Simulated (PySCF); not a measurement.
Molecule: SMILES FC(=CF)F, C2HF3.

Atoms are numbered as in `[F:1][CH:2]=[C:3]([F:4])[F:5]`; H(Xn) means a hydrogen on atom n.

Geometry PBE0-D3(BJ)/def2-SVP throughout; GIAO in PySCF, gas phase, one conformer, non-relativistic; equivalent atoms averaged; functional PBE0.

(1) How do the absolute shieldings σ depend on the basis set? (ppm; last column core-seconds on shared hosts with different chips, so compare them loosely)

(2) Which nucleus moves most, in ppm?

(3) Taking the largest basis, pcSseg-2 (194 functions), as the yardstick, rank the others by their worst heavy-atom deviation.

Answers

(1) 
```csv
basis set,functions,F4,F5,F1,C3,C2,H(C2),core-s
STO-3G,26,350.7,354.7,389.6,113.9,134.7,27.88,2.1
6-31G,47,281.0,306.5,385.9,43.7,80.3,26.15,4
pcSseg-0,47,275.0,302.8,394.2,14.1,57.9,26.16,2.2
6-31G*,72,293.9,318.6,400.4,43.2,80.1,25.91,5.5
def2-SVP,75,296.1,321.3,402.3,37.1,77.1,25.25,5.5
cc-pVDZ,75,292.2,317.1,400.4,40.9,80.7,25.17,3.4
pcSseg-1,90,273.9,302.7,392.9,18.4,60.2,24.70,6.8
aug-cc-pVDZ,124,289.2,318.6,395.9,39.5,78.6,24.74,5.8
"6-311+G(2d,p)",141,275.1,306.2,388.2,22.5,63.6,25.00,12
def2-TZVP,161,275.7,305.4,391.2,21.1,63.8,24.96,15
cc-pVTZ,164,276.9,305.6,392.1,23.1,65.4,24.80,9.9
IGLO-III,185,273.0,304.4,388.6,15.1,57.2,24.77,13
pcSseg-2,194,274.1,305.3,389.5,14.2,57.0,24.62,9.8
```

(2) C3 (fully substituted alkene carbon): from 14.1 ppm with pcSseg-0 to 113.9 ppm with STO-3G. The smallest spread is 3.26 ppm, at H(C2). Proton shifts span only some 12 ppm, so a few tenths of a ppm matter as much there as several ppm in carbon.

(3) IGLO-III 1.1 ppm (185 functions), pcSseg-1 4.2 ppm (90 functions), pcSseg-0 4.7 ppm (47 functions), def2-TZVP 7.0 ppm (161 functions), 6-311+G(2d,p) 8.4 ppm (141 functions), cc-pVTZ 9.0 ppm (164 functions), def2-SVP 23.0 ppm (75 functions), aug-cc-pVDZ 25.3 ppm (124 functions), cc-pVDZ 26.7 ppm (75 functions), 6-31G* 29.0 ppm (72 functions), 6-31G 29.5 ppm (47 functions), STO-3G 99.7 ppm (26 functions).

A small basis that lands close on one nucleus may do so by chance; judge by the trend and by all nuclei.

Hardware for the timed runs behind this: one thread of Arm Neoverse N1 or Arm Neoverse V1 (where recorded). Some machines were shared with other jobs.
